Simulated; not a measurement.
**Worked example: the interaction energy**

The pair of CO2 (SMILES O=C=O, atoms 1–3) and CO2 (SMILES O=C=O, atoms 4–6), both closed shells, in one local arrangement (a lower one may exist), relaxed at PBE0-D4/def2-TZVP:

```xyz
6
angstrom
O -0.8573 -0.1130 -2.4699
C 0.0854 0.0147 -1.8142
O 1.0338 0.1429 -1.1620
O 0.8566 0.1113 2.4713
C -0.0855 -0.0146 1.8142
O -1.0331 -0.1414 1.1607
```

Both fragments are computed in the basis of the whole pair.

Computed with an electronic-structure code (basis: def2-TZVPPD and def2-QZVPPD); correlated methods freeze the cores.

Energies in eV:

| quantity | pair | first fragment | second fragment |
| --- | --- | --- | --- |
| Hartree–Fock, triple zeta (X = 3) | -10216.12302 | -5108.05502 | -5108.05502 |
| Hartree–Fock, quadruple zeta (X = 4) | -10216.53681 | -5108.26165 | -5108.26165 |
| MP2 correlation, X = 3 | -32.70606 | -16.33454 | -16.33453 |
| MP2 correlation, X = 4 | -35.08259 | -17.52104 | -17.52104 |
| CCSD(T) correlation, X = 3 | -33.77469 | -16.86778 | -16.86778 |

Work out the interaction energy at the basis limit: extrapolate Hartree–Fock as E(X) = E∞ + A exp(−7.88 √X) and the MP2 correlation as E(X) = E∞ + B X^−2.97 (the exponents that Neese and Valeev fitted for def2-TZVPP and QZVPP, reused here for the diffuse sets), then add CCSD(T) − MP2 in triple zeta.

Each step is linear, so take the differences first (pair − first fragment − second fragment): Hartree–Fock -0.01298 (X = 3) and -0.01351 (X = 4); MP2 correlation -0.03699 and -0.04051; CCSD(T) correlation -0.03913.
Two points give E∞ = E(4) + w [E(4) − E(3)], with w = 1/(exp(7.88 (2 − √3)) − 1) = 0.1377 for Hartree–Fock and w = 1/((4/3)^2.97 − 1) = 0.7407 for the correlation.
Hartree–Fock: -0.01351 + 0.1377 × (-0.00053) = -0.0136 eV.
MP2 correlation: -0.04051 + 0.7407 × (-0.00352) = -0.0431 eV.
CCSD(T) − MP2: -0.03913 − (-0.03699) = -0.0021 eV.
Sum: -0.0136 + (-0.0431) + (-0.0021) = -0.0588 eV, or -1.36 kcal/mol. Plain CCSD(T) in triple zeta gives -0.0521 eV, so the larger basis shifts the result by -0.0067 eV.

No T1 diagnostic of these runs exceeds 0.019.

For scale, one of the runs: CCSD(T)/def2-TZVPPD, 234 basis functions, launched by `dft run in.yaml --threads 4 --pin off --events-out ev --progress --plain --max-ram 9574MiB`. Hardware: 4 CPU threads of an Arm Neoverse V1, shared host. Wall time 2.1 min; peak host memory 4.6 GiB.
